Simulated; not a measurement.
## Relaxing Ti₃Co

The calculation used DFT PBE, scalar-relativistic, plane waves, PAW. Cutoff 420 eV, Γ-centred k mesh, Gaussian smearing, no spin polarisation in the final step.

The start puts Ti₃Co on the Na3As structure type (P6_3/mmc, No. 194), with Co in place of As, Ti in place of Na, at a guessed volume.

```yaml
crystal:
  lattice:
    - [4.34485, 0.00000, 0.00000]
    - [-2.17242, 3.76275, 0.00000]
    - [0.00000, 0.00000, 7.59055]
  atoms:
    - { symbol: Ti, position: [0.00000, 0.00000, 0.25000] }
    - { symbol: Ti, position: [0.00000, 0.00000, 0.75000] }
    - { symbol: Ti, position: [0.33333, 0.66667, 0.58330] }
    - { symbol: Ti, position: [0.66667, 0.33333, 0.08330] }
    - { symbol: Ti, position: [0.33333, 0.66667, 0.91670] }
    - { symbol: Ti, position: [0.66667, 0.33333, 0.41670] }
    - { symbol: Co, position: [0.33333, 0.66667, 0.25000] }
    - { symbol: Co, position: [0.66667, 0.33333, 0.75000] }
```

Cell and atoms relax at zero pressure; the relaxation can't lower the symmetry of the start. After a coarse first stage the cell is made exact in the group found at 0.06 Å.

The zero of energy is the elements' standard structures at the same level; no fitted shifts are applied.

Task: Describe the relaxed structure.

Result: It keeps P6_3/mmc (No. 194). The result has the Na3As structure. Conventional cell: a = 4.351 Å, c = 7.610 Å. Ti on Wyckoff site b (2 atoms of the primitive cell) has 3 Co at 2.51 Å and 6 Ti at 2.88 Å; Ti on Wyckoff site f (4 atoms of the primitive cell) has 1 Co at 2.39 Å, 7 Ti at 2.69–2.88 Å and 3 Co at 2.88 Å; around Co lie 5 Ti at 2.39–2.51 Å and 6 Ti at 2.88 Å.

```
Ti Co
1.0
     4.35058    0.00000    0.00000
    -2.17529    3.76772    0.00000
     0.00000    0.00000    7.61001
Ti Co
6 2
Direct
  0.00000 0.00000 0.25000
  0.00000 0.00000 0.75000
  0.33333 0.66667 0.56382
  0.66667 0.33333 0.06382
  0.33333 0.66667 0.93618
  0.66667 0.33333 0.43618
  0.33333 0.66667 0.25000
  0.66667 0.33333 0.75000
```

Task: What are its volume, energy, density and gap?

Result: The volume per atom is 15.59 Å³ and the density is 5.39 g/cm³. The energy over the elements is -0.07 eV/atom and the gap on the 12×12×6 mesh is 0 eV (a metal).

The final run used a 12×12×6 mesh on its 8-atom cell and 0.10 eV smearing. For metals, differences of a few meV/atom aren't resolved. A structure relaxed within its symmetry needn't be a true minimum.

Run times: 5 timed runs behind this (inputs of 2 to 8 atoms) took 5.6 s to 2.9 min of wall time each (median 54 s), on 1 to 4 threads (processor not recorded). Of these: PBE single point, 67 s on one thread; PBE cell relaxation (2 runs), 54 s to 2.9 min each on one thread. Launch command of the longest: `dft run input.yaml --threads 1 --pin off --max-ram 2560MiB --backend cpu --events-out ev --progress --plain --runs-dir out`. The times give a sense of scale, and aren't a controlled comparison. The program was a development build.
